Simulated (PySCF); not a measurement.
# NEVPT2(13,10)/STO-3G run of H2NO (SMILES N[O])

Aim: the energy change on altering one bond length of H2NO at NEVPT2(13,10)/STO-3G, from 2 runs. 

Program for the calculation: PySCF 2.14.0.

12 further runs of the same task are left out: 3 that didn't finish, 9 set aside as unsound or not needed.

**1. The system as given**

H2NO has 4 atoms, charge 0, and is taken as a doublet. As SMILES, `N[O]`. The coordinates come from a GFN2-xTB relaxation.

Bond lengths: N1–O2 1.277 Å, N1–H3 1.017 Å, N1–H4 1.017 Å. Angles: O2–N1–H3 118.4°, O2–N1–H4 118.4°, H3–N1–H4 119.4°.

**2. The energy at NEVPT2(13,10)/STO-3G**

run.py

```python
import numpy
from pyscf import gto, scf, mp, mcscf, mrpt

mol = gto.Mole()
mol.atom = 'N -0.015110 0.041110 -0.107550; O 0.804330 0.357230 0.819800; H -0.968410 0.390510 -0.050090; H 0.179190 -0.788850 -0.662160'
mol.verbose = 4
mol.max_memory = 1860
mol.basis = 'sto-3g'
mol.spin = 1
mol.build()

mf = mol.ROHF()
mf.conv_tol = 1e-10
mf.kernel()
if not mf.converged:
    mf = mf.newton().run(mf.mo_coeff, mf.mo_occ)

pt = mp.MP2(scf.addons.convert_to_uhf(mf)).run()
noons, natorbs = mcscf.addons.make_natural_orbitals(pt)
print('natural occupations', numpy.round(noons[:40], 4))
cas = mcscf.CASSCF(mf, 10, 13)
cas.fix_spin_(ss=0.75)
cas.natorb = True
cas.kernel(natorbs)
e_pt2 = mrpt.NEVPT(cas).kernel()
energy = cas.e_tot + e_pt2
print(f'total energy: {energy:.8f} hartree')
```

Launch:

```console
OMP_NUM_THREADS=1 python run.py
```

The program printed:

```text
PySCF version 2.14.0

[INPUT] num. atoms = 4
[INPUT] num. electrons = 17
[INPUT] charge = 0
[INPUT] spin (= nelec alpha-beta = 2S) = 1
[INPUT] symmetry False subgroup None
[INPUT] Mole.unit = angstrom
[INPUT] Symbol           X                Y                Z      unit          X                Y                Z       unit  Magmom
[INPUT]  1 N     -0.015110000000   0.041110000000  -0.107550000000 AA   -0.028553761742   0.077686640981  -0.203240044697 Bohr   0.0
[INPUT]  2 O      0.804330000000   0.357230000000   0.819800000000 AA    1.519963413771   0.675066863478   1.549197476918 Bohr   0.0
[INPUT]  3 H     -0.968410000000   0.390510000000  -0.050090000000 AA   -1.830029676290   0.737956948904  -0.094656381579 Bohr   0.0
[INPUT]  4 H      0.179190000000  -0.788850000000  -0.662160000000 AA    0.338620024261  -1.490710453363  -1.251301050642 Bohr   0.0

[... 46 lines left out ...]
converged SCF energy = -128.673503724919
[... 32 lines left out ...]
sorting_mo_energy = False
[... 26 lines left out ...]
1-step CASSCF converged in   6 macro ( 52 JK  14 micro) steps
[... 3 lines left out ...]
Natural orbital (expansion on meta-Lowdin AOs) in CAS space
[... 28 lines left out ...]
CASSCF energy = -128.763508825049
[... 7 lines left out ...]
Natural orbital (expansion on meta-Lowdin AOs) in CAS space
[... 36 lines left out ...]
Nevpt2 Energy = -0.000207328057248
total energy: -128.76371615 hartree
```

Wall time 18 s (1 thread of Arm Neoverse V1, shared host); peak memory 0.16 GiB.

**3. The distorted shape, same level**

geometry.xyz

```xyz
4
H2NO
N     -0.364841     1.534999     0.890722
O      0.454599     1.851119     1.818072
H     -1.318141     1.884399     0.948182
H      0.179190    -0.788850    -0.662160
```

run.py

```python
import numpy
from pyscf import gto, scf, mp, mcscf, mrpt

system = gto.M(
    atom='geometry.xyz',
    spin=1,
    verbose=3,
    basis='sto-3g',
    max_memory=1860,
)

mf = system.ROHF()
mf.conv_tol = 1e-10
mf.kernel()
if not mf.converged:
    mf = mf.newton().run(mf.mo_coeff, mf.mo_occ)

pt = mp.MP2(scf.addons.convert_to_uhf(mf)).run()
noons, natorbs = mcscf.addons.make_natural_orbitals(pt)
print('natural occupations', numpy.round(noons[:40], 4))
cas = mcscf.CASSCF(mf, 10, 13)
cas.fix_spin_(ss=0.75)
cas.natorb = True
cas.kernel(natorbs)
e_pt2 = mrpt.NEVPT(cas).kernel()
e_final = cas.e_tot + e_pt2
print('E(%s) = %.9f' % ('NEVPT2', e_final))
```

Launch:

```console
OMP_NUM_THREADS=1 python run.py
```

The program printed:

```text
converged SCF energy = -128.514072614197
E(UMP2) = -128.649245819287  E_corr = -0.135173205090751
E(SCS-UMP2) = -128.654149035804  E_corr = -0.140076421607216
natural occupations [2.     2.     1.9976 1.9971 1.9936 1.9887 1.9652 1.9122 1.     0.0939
 0.037  0.0147]
CASSCF energy = -128.675240588234
CASCI E = -128.675240588234  E(CI) = -44.6220691836962  S^2 = 0.7500000
Sr    (-1)',   E = -0.00000000000000
Si    (+1)',   E = -0.00004015981096
Sijrs (0)  ,   E = 0.00000000000000
Sijr  (+1) ,   E = -0.00000000000000
Srsi  (-1) ,   E = -0.00000000000000
Srs   (-2) ,   E = 0.00000000000000
Sij   (+2) ,   E = -0.00005363821793
Sir   (0)' ,   E = -0.00000000000000
Nevpt2 Energy = -0.000093798028898
E(NEVPT2) = -128.675334386
```

Wall time 17 s (1 thread of Arm Neoverse V1, shared host); peak memory 0.16 GiB.

**4. Summary of results**

At NEVPT2(13,10)/STO-3G:

```
                                                         quantity          value
                                        first shape: total energy  -128.76372 Eh
                first shape: dipole moment (Hartree–Fock density)         1.82 D
                                    distorted shape: total energy  -128.67533 Eh
            distorted shape: dipole moment (Hartree–Fock density)         1.65 D
energy change with the N1–H4 bond stretched from 1.017 to 2.847 Å       2.405 eV
```

**Reading.** With the N1–H4 bond stretched from 1.017 to 2.847 Å the energy rises by 2.40 eV (55 kcal/mol). The first shape isn't relaxed at this level, so the change isn't measured from a minimum. The minimal basis adds a large error of its own.
